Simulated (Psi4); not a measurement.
**H3NO (hydroxylamine) at PBE/cc-pVQZ (density fitting, sweep point 3)**

Aim: the vertical ionisation energy of H3NO (hydroxylamine) at PBE/cc-pVQZ (density fitting, sweep point 3), from 2 runs. The job is set up through a Python script.

Program for the calculation: Psi4 1.11.

### Step 1. Starting point

H3NO: 5 atoms, total charge 0, spin state singlet. SMILES: `NO`. The shape is that of a PBE0-D4/def2-TZVP optimisation. This is one conformer, not always the lowest.

Bond lengths: N1–O2 1.422 Å, N1–H3 1.016 Å, N1–H4 1.016 Å, O2–H5 0.960 Å. Angles: N1–O2–H5 102.8°, O2–N1–H3 104.5°, O2–N1–H4 104.5°, H3–N1–H4 106.0°.

### Step 2. The energy at PBE/cc-pVQZ (density fitting, sweep point 3)

Contents of run.py:

```python
import psi4

psi4.set_memory(1600000000)
psi4.set_num_threads(1)
psi4.set_output_file('run.log', False)

m = psi4.geometry("""
N     -0.165120    -0.361290    -0.321170
O      0.364460     0.666040     0.508060
H     -0.162690    -1.190020     0.266770
H     -1.141650    -0.109840    -0.446210
H      1.105010     0.995100    -0.007440
units angstrom
symmetry c1
""")

psi4.set_options({
    'basis': 'cc-pVQZ',
    'puream': True,
    'scf_type': 'df',
    'dft_radial_points': 99,
    'dft_spherical_points': 590,
})

E, wfn = psi4.energy('pbe', molecule=m, return_wfn=True)
print(f'pbe energy: {E:.10f} Eh')
```

Launch:

```sh
$ python run.py
```

run.log:

```text
[...]
  Running in c1 symmetry.
[...]
  Nuclear repulsion =   39.593666393662183
[...]
  Multiplicity = 1
[...]
  Nalpha       = 9
  Nbeta        = 9
[...]
    Number of basis functions: 200
[...]
   @DF-RKS iter   1:  -131.39521008280744   -1.47014e-01   3.93648e-03 ADIIS/DIIS
[...]
   @DF-RKS iter   8:  -131.63906832884504   -1.90915e-08   4.55898e-07 DIIS
[...]
    Orbital Energies [Eh]
    ---------------------
    Doubly Occupied:
       1A    -18.767934     2A    -14.012998     3A     -0.973704
       4A     -0.730387     5A     -0.454870     6A     -0.450733
       7A     -0.387167     8A     -0.241840     9A     -0.213770
[...]
  @DF-RKS Final Energy:  -131.63906832884504
   => Energetics <=
    Nuclear Repulsion Energy =             39.5936663936621827
    One-Electron Energy =                -258.2522165990555436
    Two-Electron Energy =                 103.4709428839118459
    DFT Exchange-Correlation Energy =     -16.4514610073635161
    Empirical Dispersion Energy =           0.0000000000000000
    VV10 Nonlocal Energy =                  0.0000000000000000
    Total Energy =                       -131.6390683288450418
[...]
 Multipole Moments:
 ------------------------------------------------------------------------------------
     Multipole            Electronic (a.u.)      Nuclear  (a.u.)        Total (a.u.)
 ------------------------------------------------------------------------------------
 L = 1.  Multiply by 2.5417464519 to convert [e a0] to [Debye]
 Dipole X            :          0.3705799           -0.4672831           -0.0967033
 Dipole Y            :          0.5840545           -0.7320415           -0.1479870
 Dipole Z            :          0.3753020           -0.4650567           -0.0897548
 Magnitude           :                                                    0.1982614
[...]
```

The script printed:

```text
pbe energy: -131.6390683288 Eh
```

Wall time 32 s (1 thread of AMD EPYC 7R43 (Zen 3), shared host); peak memory 1 GiB.

### Step 3. The doublet cation at the same level

Contents of calc.py:

```python
import psi4

psi4.set_memory('1600 MB')
psi4.set_num_threads(1)
psi4.core.set_output_file('run.log', False)

m = psi4.geometry("""
1 2
N     -0.165120    -0.361290    -0.321170
O      0.364460     0.666040     0.508060
H     -0.162690    -1.190020     0.266770
H     -1.141650    -0.109840    -0.446210
H      1.105010     0.995100    -0.007440
symmetry c1
""")

psi4.set_options({
    'basis': 'cc-pVQZ',
    'reference': 'uks',
    'puream': True,
    'scf_type': 'df',
    'dft_radial_points': 99,
    'dft_spherical_points': 590,
    'maxiter': 100,
})

e_tot = psi4.energy("pbe", molecule=m)
print(f'total energy {e_tot:.8f} hartree = {e_tot * 27.211386:.5f} eV')
```

Launch:

```sh
$ python calc.py
```

run.log:

```text
[...]
  Running in c1 symmetry.
[...]
  Nuclear repulsion =   39.593666393662183
[...]
  Multiplicity = 2
[...]
  Nalpha       = 9
  Nbeta        = 8
[...]
    Number of basis functions: 200
[...]
   @DF-UKS iter   1:  -131.19520031849791    5.29958e-02   2.17584e-03 DIIS/ADIIS
[...]
   @DF-UKS iter   9:  -131.25816749933506   -3.59447e-07   8.72747e-07 DIIS
[...]
   @S^2 Observed:                7.524591737E-01
[...]
    Orbital Energies [Eh]
    ---------------------
    Alpha Occupied:
       1A    -19.128265     2A    -14.444245     3A     -1.331427
       4A     -1.100360     5A     -0.811635     6A     -0.807668
       7A     -0.761357     8A     -0.625983     9A     -0.573344
    Alpha Virtual:
      10A     -0.296025    11A     -0.238952    12A     -0.190330
      13A     -0.180129    14A     -0.025727    15A     -0.022696
      16A      0.005126    17A      0.036079    18A      0.051713
      19A      0.108749    20A      0.130488    21A      0.143297
      22A      0.149706    23A      0.215071    24A      0.233377
      25A      0.275454    26A      0.328963    27A      0.337692
[...]
  @DF-UKS Final Energy:  -131.25816749933506
   => Energetics <=
    Nuclear Repulsion Energy =             39.5936663936621827
    One-Electron Energy =                -251.7995531186367089
    Two-Electron Energy =                  97.0421370796901499
    DFT Exchange-Correlation Energy =     -16.0944178540506861
    Empirical Dispersion Energy =           0.0000000000000000
    VV10 Nonlocal Energy =                  0.0000000000000000
    Total Energy =                       -131.2581674993350589
[...]
 Multipole Moments:
 ------------------------------------------------------------------------------------
     Multipole            Electronic (a.u.)      Nuclear  (a.u.)        Total (a.u.)
 ------------------------------------------------------------------------------------
 L = 1.  Multiply by 2.5417464519 to convert [e a0] to [Debye]
 Dipole X            :          0.2048934           -0.4672831           -0.2623898
 Dipole Y            :          0.1543761           -0.7320415           -0.5776654
 Dipole Z            :         -0.0465316           -0.4650567           -0.5115884
 Magnitude           :                                                    0.8150266
[...]
```

Standard output:

```text
total energy -131.25816750 hartree = -3571.71666 eV
```

It took 51 s on 1 thread of AMD EPYC 7R43 (Zen 3), shared host; peak memory 1 GiB.

### Step 4. Outcome

At PBE/cc-pVQZ (density fitting, sweep point 3):

| quantity | value |
| --- | --- |
| singlet H3NO: total energy | -131.63907 Eh |
| singlet H3NO: dipole moment | 0.50 D |
| singlet H3NO: HOMO energy | -5.82 eV |
| singlet H3NO: LUMO energy | 0.18 eV |
| singlet H3NO: HOMO–LUMO gap | 5.99 eV |
| doublet cation: total energy | -131.25817 Eh |
| doublet cation: HOMO energy (highest over α and β) | -15.43 eV |
| doublet cation: LUMO energy (lowest over α and β) | -14.87 eV |
| doublet cation: ⟨S²⟩ | 0.752 |
| vertical ionisation energy (to the doublet cation) | 10.365 eV |

Removing an electron at fixed nuclei costs 10.36 eV (1000 kJ/mol). The negative HOMO energy of the first species, 5.82 eV, lies 4.55 eV below that difference.
